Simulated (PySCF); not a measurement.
**Spin–spin coupling constants**

Bonds (- single, = double, # triple, : aromatic): C1-C2 1.518 Å, C2-C3 1.529 Å, C2-C4 1.510 Å, C4=O5 1.201 Å. C1 carries H6, H7, H8; C2 carries H9; C3 carries H10, H11, H12; C4 carries H13.

Method: B3LYP/pcJ-1 (without the spin–dipole term)//PBE0-D3(BJ)/def2-SVP, PySCF 2.14.0 with density-fitted response routines; isolated molecule, single conformer, non-relativistic. Couplings are averaged over pairs made equivalent by symmetry, fast rotation or ring inversion, so a value needn't be that of the named pair in this geometry, while other rotamers aren't included; one pair stands for each set, and the list holds those of at least 0.8 Hz over up to four bonds, among pairs with at least one C or H atom (others weren't computed).

Isotopes: 13C, 1H, 17O. Couplings to quadrupolar nuclei such as 17O and 33S are rarely resolved in practice.

| pair | bonds | J (Hz) |
| --- | --- | --- |
| C1, C2 | 1 | ? |
| C1, H6 | 1 | ? |
| C2, C4 | 1 | ? |
| C2, H9 | 1 | 127.3 |
| C4, O5 | 1 | 34.2 |
| C4, H13 | 1 | ? |
| C1, H9 | 2 | -5.2 |
| C2, H6 | 2 | -3.3 |
| C2, H13 | 2 | 26.0 |
| C4, H9 | 2 | ? |
| O5, H13 | 2 | -4.2 |
| H6, H7 | 2 | -14.1 |
| C1, O5 | 3 | -1.3 |
| C1, H10 | 3 | 5.4 |
| C1, H13 | 3 | ? |
| C4, H6 | 3 | 5.7 |
| O5, H9 | 3 | -2.0 |
| H6, H9 | 3 | 8.0 |

Question: Estimate the withheld couplings, with signs.

Answer: 
- 1J(C1,C2) = 37.4 Hz (mean over equivalent pairs that range from 35.4 to 39.3 Hz in this conformer)
- 1J(C1,H6) = 134.4 Hz (bond length 1.101 Å, sp3 carbon)
- 1J(C2,C4) = 40.4 Hz (bond length 1.510 Å)
- 1J(C4,H13) = 171.9 Hz (bond length 1.124 Å, sp2 carbon)
- 2J(C4,H9) = -6.3 Hz (angle at C2 104°)
- 3J(C1,H13) = 2.0 Hz (mean over equivalent pairs that range from 1.2 to 2.7 Hz in this conformer)

Cost: the B3LYP/pcJ-1 indirect spin-spin coupling run behind this (13 atoms in its input) took 21 s on one thread (processor not recorded).
